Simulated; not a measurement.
Input file:

```yaml
crystal:
  periodic: [false, false, false]
  atoms:
    - {symbol: Ti, position_ang: [0.000000, 0.000000, 0.000000]}
    - {symbol: O, position_ang: [0.000000, 0.000000, 1.841600]}
basis:
  gaussian: {orbitals: 6-31G}
total_charge: 1
magnetization: {spin_polarized: false, initial_magnetization: 5}
hamiltonian: {xc: hf}
scf: {lower_state_search: light}
output: {forces: true, orbitals: {seedname: orbitals}}
```

```sh
$ dft run in.yaml --threads 1 --pin off --events-out ev --progress --plain --max-ram 2393MiB
```

Question: Roughly how long does this take on 1 thread of Arm Neoverse V1, shared host, and how much host memory?

Answer: 2.5 s wall and 0.15 GiB.

```
479 factors; integrals over basis functions are off by at most 4.2e-4 eV
mean field evaluation 1: about -25110.3240 eV, gradient 1.5e1 eV
mean field evaluation 2: about -25110.4969 eV, gradient 1.5e1 eV
mean field evaluation 4: about -25111.2047 eV, gradient 1.4e0 eV
mean field evaluation 8: about -25111.2122 eV, gradient 1.6e-1 eV
mean field evaluation 16: about -25111.3111 eV, gradient 7.1e-1 eV
mean field evaluation 32: about -25109.7464 eV, gradient 1.4e1 eV
mean field evaluation 64: about -25111.5969 eV, gradient 5.3e-1 eV
mean field evaluation 96: about -25111.6052 eV, gradient 3.8e-1 eV
mean field evaluation 128: about -25111.6833 eV, gradient 2.9e-1 eV
mean field evaluation 160: about -25111.6267 eV, gradient 2.4e-1 eV
mean field evaluation 192: about -25111.3870 eV, gradient 1.6e0 eV
mean field evaluation 224: about -25111.6954 eV, gradient 9.9e-1 eV
mean field evaluation 256: about -25111.5512 eV, gradient 2.8e-1 eV
mean field evaluation 288: about -25111.2134 eV, gradient 1.4e0 eV
mean field evaluation 320: about -25111.3421 eV, gradient 2.4e-1 eV
mean field evaluation 352: about -25110.2549 eV, gradient 1.5e1 eV
mean field evaluation 384: about -25111.5101 eV, gradient 9.1e-2 eV
mean field evaluation 416: about -25110.8446 eV, gradient 4.0e0 eV
mean field evaluation 448: about -25110.6278 eV, gradient 5.7e-1 eV
mean field evaluation 480: about -25110.5653 eV, gradient 8.2e-1 eV
mean field evaluation 512: about -25111.2128 eV, gradient 3.1e-3 eV
mean field evaluation 544: about -25111.7275 eV, gradient 3.6e-6 eV
mean field -25111.72749256 eV, -922.8389640115 hartree, gradient 3.6e-6 eV, S^2 8.750000; 8 other end points of the search recorded, 0 dependent functions left out
the calculation of the forces begins
reference -25111.72749256 eV, -922.8389640115 hartree; 17, 12 occupied and 21, 26 virtual orbitals, 479 factors
Total energy: -25111.72749256 eV, -922.8389640115 hartree
Atom 0 at     0.000000     0.000000     0.000000 Å, force    -0.000000    -0.000000    -9.383568 eV/Å
Atom 1 at     0.000000     0.000000     1.841600 Å, force     0.000000     0.000000     9.383568 eV/Å
Dipole moment:    -0.000000     0.000000    -0.194753 e Å
```

Forces (eV/Å):
```
Ti   0.000  0.000 -9.384
O    0.000  0.000  9.384
```
